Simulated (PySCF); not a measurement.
Functional benchmark on one molecule

Molecule: `InChI=1S/C5H10O/c1-4-6-5(2)3/h4-5H,1H2,2-3H3`.

Bonds (- single, = double, # triple, : aromatic): C1=C2, C2-O3, O3-C4, C4-C5, C4-C6. C1 carries H7, H8; C2 carries H9; C4 carries H10; C5 carries H11, H12, H13; C6 carries H14, H15, H16. H7 is cis to O3; H8 is trans to O3.

Geometry PBE0-D3(BJ)/def2-SVP throughout; GIAO in PySCF 2.14.0 with density-fitted response routines, gas phase, one conformer, non-relativistic; equivalent atoms averaged; basis pcSseg-1.

Reference values (measured; solution, not stated per compound (mostly CDCl3 or CCl4); Pretsch, Buehlmann, Badertscher, Structure Determination of Organic Compounds, 4th ed. (2009)): δ(H10) = 4.06 ppm, δ(H11/H12/H13/H14/H15/H16) = 1.23 ppm. Computed shifts are taken against TMS, calculated as an isolated molecule at each level.

Q: How do the functionals HF, LDA, PBE, BLYP, BP86, OPBE, KT2, KT3, B97-D, B3LYP, PBE0, mPW1PW91, WP04, B97-2, BHandHLYP, CAM-B3LYP, wB97X-D, LC-wPBE perform against the reference? Times are CPU seconds on shared hosts with different chips, so compare them loosely.

A: 
```tsv
functional	kind	H10	H11/H12/H13/H14/H15/H16	mean abs. error H	core-s
HF	Hartree–Fock	3.45	1.23	0.30	10
LDA	LDA	4.21	1.19	0.10	28
PBE	GGA	4.11	1.20	0.04	36
BLYP	GGA	4.09	1.21	0.03	36
BP86	GGA	4.11	1.21	0.04	36
OPBE	GGA	4.10	1.19	0.04	37
KT2	GGA	4.11	1.20	0.04	25
KT3	GGA	4.06	1.19	0.02	25
B97-D	GGA	4.09	1.23	0.02	25
B3LYP	global hybrid	3.93	1.21	0.07	16
PBE0	global hybrid	3.91	1.20	0.09	14
mPW1PW91	global hybrid	3.89	1.20	0.10	16
WP04	global hybrid	3.80	1.21	0.14	25
B97-2	global hybrid	3.91	1.21	0.08	26
BHandHLYP	global hybrid	3.72	1.22	0.17	24
CAM-B3LYP	range-separated hybrid	3.85	1.22	0.11	32
wB97X-D	range-separated hybrid	3.83	1.21	0.12	31
LC-wPBE	range-separated hybrid	3.77	1.21	0.15	42
```

For ¹H the closest is B97-D (0.02 ppm, with KT3, BLYP, BP86, OPBE, PBE, KT2 practically level) and the furthest HF (0.30 ppm). One molecule is a small sample, and vibrational and solvent effects are absent from the calculation.

Hardware for the timed runs behind this: one thread of Arm Neoverse N1 (where recorded). Some machines were shared with other jobs.
